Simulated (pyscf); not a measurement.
**Multi-bond step: H₂N–SiH₂–F + HF -> H₂N–SiH: [singlet] + HF + HF**

Gas phase, singlet surface, charge 0. Bonds broken: Si2–F3, Si2–H6, F8–H9. Bonds formed: F3–H9, H6–F8. Structures and frequencies: ωB97X-D3(BJ)/def2-SVP in PySCF. MP2 and CC: frozen core, UHF for open shells. ΔMP2 is the change of the MP2 total energy from the triple- to the quadruple-zeta basis.

Transition state (Å):

```xyz
9

N     -2.5194    -0.3785     0.7030
Si    -1.1019     0.5402     0.4479
F     -0.0173    -0.4780    -0.9525
H     -3.3565    -0.2464     0.1465
H     -2.5791    -1.1925     1.3052
H     -0.7725     1.6481    -1.0029
H     -0.2156     0.0895     1.5715
F     -0.2708     1.5537    -1.9950
H     -0.0085     0.3311    -1.6028
```

One imaginary mode, 795i cm⁻¹; descent along it reached the two sides named, in the forms told below.

```
bond    change  reactant side (Å)  saddle  product side
------  ------  -----------------  ------  ------------
Si2–F3  breaks              1.666   2.043         2.329
Si2–H6  breaks              1.479   1.855         2.161
F8–H9   breaks              0.935   1.310         1.576
F3–H9    forms              1.757   1.038         0.958
H6–F8    forms                3.2   1.116         0.975
```

Electronic energies relative to the separated reactants (kcal/mol):

```csv
level,barrier,reaction energy,reverse barrier
ωB97X-D3(BJ)/def2-TZVP,62.5,+77.8,-15.2
PBE/def2-TZVP,50.1,+71.0,-20.9
r²SCAN/def2-TZVP,57.7,+78.6,-20.8
B3LYP-D3(BJ)/def2-TZVP,58.9,+74.1,-15.2
PBE0-D3(BJ)/def2-TZVP,57.3,+74.9,-17.6
M06-2X/def2-TZVP,63.0,+75.7,-12.7
ωB97M-D3(BJ)/def2-TZVP,60.9,+73.6,-12.7
HF/def2-TZVP,86.1,+78.1,8.0
MP2/def2-QZVPP,66.6,+77.1,-10.5
CCSD/def2-TZVPP,68.9,+72.9,-4.0
CCSD(T)/def2-TZVPP,65.2,+72.4,-7.2
CCSD(T)/def2-TZVPP + ΔMP2(QZVPP),66.1,+73.3,-7.2
```

With CCSD(T)/def2-TZVPP + ΔMP2(QZVPP) energies and thermal terms (ideal gas, 1 atm, RRHO with modes under 100 cm⁻¹ raised to 100, one conformer, R ln 2 for chiral ones without a mode under 150 cm⁻¹), in kcal/mol:

```csv
T (K),ΔH‡,ΔG‡,ΔH,ΔG
298,64.6,74.3,+72.5,+62.7
600,64.3,84.4,+72.4,+52.7
900,64.5,94.4,+71.8,+42.9
1200,65.0,104.2,+71.0,+33.4
```

On the reactant side the descent ends in a complex (not fully relaxed), 6.2 kcal/mol under the separated species and 68.8 kcal/mol under the saddle at ωB97X-D3(BJ)/def2-TZVP. On the product side the descent ends in a bound adduct, 17.5 kcal/mol under the separated species and 2.3 kcal/mol under the saddle at ωB97X-D3(BJ)/def2-TZVP. At ωB97X-D3(BJ)/def2-TZVP, B3LYP-D3(BJ), PBE0-D3(BJ), M06-2X, ωB97M-D3(BJ)/def2-TZVP, MP2, CCSD, CCSD(T), CCSD(T) the saddle lies under the separated products, which points to a path from their complex (located at ωB97X-D3(BJ) alone), and parting the products costs more than the saddle. At PBE, r²SCAN the saddle geometry of ωB97X-D3(BJ) also lies under the separated products; these single points don't tell whether a barrier from the bound adduct remains there. This saddle turned up in a search for another step; its sides and bond changes are read from the two ends of the descent. The same reactants have a lower exit, to F–SiH₂–F + NH₃ (barrier +3.0 kcal/mol at ωB97M-D3(BJ)/def2-TZVP, against +60.9 kcal/mol here). One saddle was located; it need not be the lowest between these sides. The CCSD(T) − MP2 part came from the unnamed code, without density fitting, on the same reference.
